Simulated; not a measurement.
Reactions of `N=C=C(N)O`.

Computed with an electronic-structure code on PBE0-D4/def2-TZVP structures; ΔE is electronic, products minus reactants. CCSD(T)/CBS is the MP2 limit (def2-TZVPP, def2-QZVPP) plus CCSD(T) − MP2 in def2-TZVPP, frozen cores. This one scheme is used for every species, atoms too. Functionals use def2-TZVPP. Open shells (•) are unrestricted, without spin–orbit coupling. Spin–orbit coupling would lower the free atoms: a little for C, O. One conformer a species, not always the lowest.

| reaction | B2PLYP (kJ/mol) | PBE-D4 (kJ/mol) | ωB97M-V (kJ/mol) | CCSD(T)/CBS(def2) (kJ/mol) |
| --- | --- | --- | --- | --- |
| `N=C=C(N)O` + H–F → `N=C=C(O)F` + NH₃ | 24 | 25 | 21 | 33 |
| `N=C=C(N)O` + H₂O → `N=C=C(O)O` + NH₃ | 16 | 17 | 14 | 20 |
| `N=C=C(N)O` → 2 C• + 4 H• + 2 N• + O• | 3532 | 3752 | 3579 | 3546 |
| `N=C=C(N)O` + H₂ → `N=C=CN` + H₂O | -103 | -88 | -100 | -106 |

Largest T1 diagnostic: 0.014, for `N=C=C(O)O`.

Wall times of runs on species here: PBE0-D4/def2-TZVP vibrational analysis (8 runs), 0.15 s to 3.1 min each. They ran on 2 threads of various AMD EPYC and Arm Neoverse processors (where recorded). Some shared hosts; development build.
